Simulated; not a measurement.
Reaction: C2H2O (SMILES C=C=O) → C2H2O (SMILES C#CO)
Each species at its own B3LYP-D3(BJ)/def2-TZVP minimum, one conformer.

Total energies in hartree. UHF or UKS for unpaired electrons; spin-orbit terms are left out. Cores are frozen in correlated methods. No relativity.

| species | HF/cc-pVTZ | CCSD(T)/cc-pVTZ | HF/cc-pVQZ | CCSD(T)/cc-pVQZ | CCSD(T)/cc-pVDZ | CCSDT(Q)/cc-pVDZ |
|---|---|---|---|---|---|---|
| 1: C2H2O (SMILES C=C=O) | -151.78469 | -152.35813 | -151.79577 | -152.40356 | -152.20848 | -152.21075 |
| 2: C2H2O (SMILES C#CO) | -151.72785 | -152.30357 | -151.73904 | -152.34972 | -152.14797 | -152.14997 |

Q: Work out the isomerisation energy (enthalpy at 298 K, B3LYP-D3(BJ) rigid-rotor harmonic-oscillator terms) in kcal/mol: take Hartree-Fock from cc-pVQZ, extrapolate the CCSD(T) correlation energy as X^-3 (X = 3, 4), and add CCSDT(Q) - CCSD(T) in cc-pVDZ. The further terms named in the bracket sum to +0.00031 hartree. 1 hartree = 627.51 kcal/mol.

A: 
Species 1: correlation (64·(-0.60779) - 27·(-0.57344))/37 = -0.63286; step -0.00227; E1 = -151.79577 + (-0.63286) + (-0.00227) = -152.43090
Species 2: correlation (64·(-0.61068) - 27·(-0.57572))/37 = -0.63619; step -0.00200; E2 = -151.73904 + (-0.63619) + (-0.00200) = -152.37723
-1·E1 +1·E2 +0.00031 = 0.05398 hartree = 33.9 kcal/mol. From measured enthalpies of formation at 298 K: 33.8 kcal/mol (Active Thermochemical Tables 1.112 (ions: stationary electron), as tabulated in the package chemicals). The calculations leave out spin-orbit terms. The composite differs from it by +0.1 kcal/mol; core, relativistic and spin-orbit terms are not in it.
